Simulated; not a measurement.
We consider BaAg2GeS4 (I-42m, No. 121), described by r²SCANh (PAW).

The input as run:

Input:
```yaml
crystal:
  lattice:
    - [-3.414, 3.414, 4.0085]
    - [3.414, -3.414, 4.0085]
    - [3.414, 3.414, -4.0085]
  atoms:
    - { symbol: Ge, position: [0.5, 0.5, 0.0] }
    - { symbol: Ag, position: [0.75, 0.25, 0.5] }
    - { symbol: Ag, position: [0.25, 0.75, 0.5] }
    - { symbol: S, position: [0.5323, 0.5323, 0.3766] }
    - { symbol: S, position: [0.4677, 0.8443, 0.0] }
    - { symbol: S, position: [0.1557, 0.1557, 0.6234] }
    - { symbol: S, position: [0.8443, 0.4677, 0.0] }
    - { symbol: Ba, position: [0.0, 0.0, 0.0] }
basis:
  ecutwfc: 520
  ecutrho_ratio: 4
  xc_grid: 3
kpoints:
  mp_grid: { grid: [6, 6, 6] }
hamiltonian:
  xc: r2scanh
  dispersion: none
  pseudopotentials: { kind: paw }
scf:
  occupations: { method: fermi_dirac, width: 0.01 }
  convergence: { dr2_threshold: 0.0000000008 }
output:
  forces: true
  stress: true
  eigenvalues: true
```

Task: How many irreducible k-points, plane waves at Γ does the program set up, and what pressure does the run end with?

Result: 30 irreducible k-points, 5047 plane waves at Γ; P = 0.70 GPa, so the cell is compressed and would expand at this level.

From the output:

```
WARN output.stress: scf.exx.energy_threshold = 1e-6 eV is looser than the 8e-8 eV advised for a stress under a hybrid functional (1e-8 eV for each atom of the …
Crystal: 8 atoms, lattice volume = 186.883 Å³
Basis set: ecut = 520 eV, 5047 PW (Γ), exchange–correlation on 144×144×144 points (27 copies of the dense FFT grid, shifted against one another)
Bands: 52, of which v1, the nominal top of the filled ones, is band 43 counted from 1 (42 counted from 0)
Symmetry: 8 space group operations
Space group: I-42m (ITA 121), of the structure as read, at distance tolerance 5.7e-5 Å
k-points: 30 of 216 (time reversal used)
Functional: x = r2scan, c = r2scan; τ floored in thin density (d = 2e-4 eV/Å³), warm-up for x = 0.9 r2scan + 0.1 exact, c = r2scan; τ floored in thin density (d = 2e-4 eV/Å³)
SCF iter   1: F=—  HF=-29105.899261 eV  |F-HF|=—  |Δ(HF+E_count)|=         —  Δρ=6.98e-3  dr2=7.25e-2  dr2_τ=3.94e-2
SCF iter   2: F=—  HF=-29105.967175 eV  |F-HF|=—  |Δ(HF+E_count)|=   6.79e-2  Δρ=4.13e-3  dr2=2.05e-2  dr2_τ=2.63e-3
  ...
Crystal: 8 atoms, lattice volume = 186.883 Å³
Initial density: handed on by an earlier stage of this run
Functional: x = 0.9 r2scan + 0.1 exact, c = r2scan; τ floored in thin density (d = 2e-4 eV/Å³)
Crystal: 8 atoms, lattice volume = 186.883 Å³
SCF iter   2: F=—  HF=-29104.977195 eV  |F-HF|=—  |Δ(HF+E_count)|=   4.23e-9  Δρ=2.01e-6  dr2=4.71e-9  dr2_τ=9.62e-10
SCF iter   3: F=-29104.977195 eV  HF=-29104.977195 eV  |F-HF|=4.07e-10  |Δ(HF+E_count)|=   6.82e-9  Δρ=5.50e-7  dr2=6.60e-10  dr2_τ=4.45e-11
SCF 3 converged in 3 iterations: F = -29104.977195 eV  dr2 = 6.60e-10
Free energy (F): -29104.977195 eV
Internal energy: -29104.977195 eV  (E = F + TS)
E sigma→0 (E₀):  -29104.977195 eV
Fermi energy:    8.935710 eV
--- Forces (eV/Å), atoms counted from 1 ---
  atom   1  Ge     0.00000000     0.00000000     0.00000000
  atom   2  Ag    -0.00000000    -0.00000000    -0.00000000
  atom   3  Ag    -0.00000000     0.00000000     0.00000000
  atom   4  S      0.03124318     0.03124318     0.00169806
  atom   5  S      0.03124318    -0.03124318    -0.00169806
  atom   6  S     -0.03124318    -0.03124318     0.00169806
  atom   7  S     -0.03124318     0.03124318    -0.00169806
  atom   8  Ba    -0.00000000     0.00000000    -0.00000000
--- Stress (GPa, compression-positive) ---
        0.654256       0.000000       0.000000
        0.000000       0.654256      -0.000000
        0.000000      -0.000000       0.797966
  P = ⅓ Tr σ = 0.7022 GPa (7.022 kbar)
```

The PAW data were made under PBE.

Note: cell and atoms aren't relaxed at this level (largest force 0.03 eV/Å, pressure 0.7 GPa).

The program is an electronic-structure code.
